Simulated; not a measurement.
# AlH₂+ (triplet): trial inputs and their diagnosis at angle H2–Al1–H3 = 119.8°

2 inputs are run for AlH₂+ (triplet) as typed; the log has to tell whether the result can be used and what must change.

Computed with an electronic-structure code, Gaussian basis. Level: the settings change from run to run.

14 further runs of the same task are left out: 9 that didn't finish, 5 set aside as unsound or not needed.

### Step 1. The system

The geometry derives from a PBE0/def2-TZVP stationary point (not a proven minimum). One angle is set to the value named; bond lengths are kept.

3 atoms, charge 1, spin multiplicity 3.

Atoms are counted from 1 here; the program's logs count them from 0.

Bond lengths: Al1–H2 1.722 Å, Al1–H3 1.722 Å. Angles: H2–Al1–H3 119.8°.

### Step 2. Input 1

in.yaml reads:

```yaml
crystal:
  periodic: [false, false, false]
  atoms:
    - {symbol: Al, position_ang: [0.000000, 0.000000, -0.060044]}
    - {symbol: H, position_ang: [0.000000, 1.489971, 0.803662]}
    - {symbol: H, position_ang: [0.000000, -1.489971, 0.803662]}
basis:
  gaussian: {orbitals: def2-mTZVP, fitting: {mean_field: def2-universal-jkfit}}
total_charge: 1
magnetization: {spin_polarized: false, initial_magnetization: 2}
correlation: {method: full_ci, electrons: valence}
```

Command:

```
> dft run in.yaml --threads 1 --pin off --events-out ev --progress --plain --max-ram 2393MiB
```

The log of the run:

```text
Error: YAML parse error: error: line 11 column 23: unknown variant `full_ci`, expected one of mp2, rpa, ccsd, ccsd_t, bccd, bccd_t, ccsdt, ccsdt_q, ccsdt_q_b, ccsdtq, fci, sc_nevpt2, fic_nevpt4_sd, fic_mrcisd_q, fic_mrcisd_q_relaxed
  --> <input>:11:23
   |
 9 | total_charge: 1
10 | magnetization: {spin_polarized: false, initial_magnetization: 2}
11 | correlation: {method: full_ci, electrons: valence}
   |                       ^ unknown variant `full_ci`, expected one of mp2, rpa, ccsd, ccsd_t, bccd, bccd_t, ccsdt, ccsdt_q, ccsdt_q_b, ccsdtq, fci, sc_nevpt2, fic_nevpt4_sd, fic_mrcisd_q, fic_mrcisd_q_relaxed
```

Wall time 0.03 s (1 thread of Arm Neoverse V2, shared host).

What is wrong: The run was refused. The method's name isn't one that the program knows. Cure: name one from the list in the message.

### Step 3. Input 2

in.yaml reads:

```yaml
crystal:
  periodic: [false, false, false]
  atoms:
    - {symbol: Al, position_ang: [0.000000, 0.000000, -0.060044]}
    - {symbol: H, position_ang: [0.000000, 1.489971, 0.803662]}
    - {symbol: H, position_ang: [0.000000, -1.489971, 0.803662]}
basis:
  gaussian: {orbitals: STO-3G}
total_charge: 1
magnetization: {spin_polarized: false, initial_magnetization: 2}
correlation: {method: sc_nevpt2, electrons: outside_noble_gas, active_space: {window: {electrons: 4, orbitals: 4}, places: [1, 2]}}
```

The command is unchanged.

The log of the run:

```text
Error: invalid value for `correlation.active_space`: name one of window, places and ras
```

Wall time 0.03 s (1 thread of Arm Neoverse V2, shared host).

**Diagnosis.** The run was refused. The active space is defined twice. To mend it, keep one definition.

### Step 4. Summary

```csv
input,level,ended,cause,time
1,'full_ci'/def2-mTZVP,refused,the method's name isn't one that the program knows,0.03 s
2,"NEVPT2(4,4)/STO-3G",refused,the active space is defined twice,0.03 s
```

2 refused.
